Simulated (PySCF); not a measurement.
Gas-phase reaction: 2 C2H3Cl + CCl → 3 Cl + C5H6 (cyclopentadiene)

Energies from PySCF, thermal terms from the rigid-rotor harmonic-oscillator model, ideal gas at 1 bar. † marks an energy on the PBE0/def2-TZVP geometry and frequencies. MP2 freezes the core. Open shells (unrestricted): CCl (multiplicity 2), Cl (multiplicity 2); the rest are closed-shell singlets. Spin-orbit splitting is ignored; it lowers the true energy and changes the entropy of CCl, Cl. B3LYP is the form with VWN-RPA correlation. MP2 isn't extrapolated to the basis-set limit.

```json
[
 {"level": "B3LYP/def2-TZVP†", "ΔH°(298 K), kJ": "28"},
 {"level": "BLYP/def2-TZVP†", "ΔH°(298 K), kJ": "(withheld)"},
 {"level": "HF/def2-TZVP†", "ΔH°(298 K), kJ": "(withheld)"},
 {"level": "MP2/def2-TZVPP†", "ΔH°(298 K), kJ": "(withheld)"},
 {"level": "PBE/def2-TZVP†", "ΔH°(298 K), kJ": "64"},
 {"level": "PBE0/def2-SVP†", "ΔH°(298 K), kJ": "-28"}
]
```

### Question
What belongs in the gaps?

### Answer

- BLYP/def2-TZVP†, ΔH°(298 K), kJ: 60
- HF/def2-TZVP†, ΔH°(298 K), kJ: -117
- MP2/def2-TZVPP†, ΔH°(298 K), kJ: 1
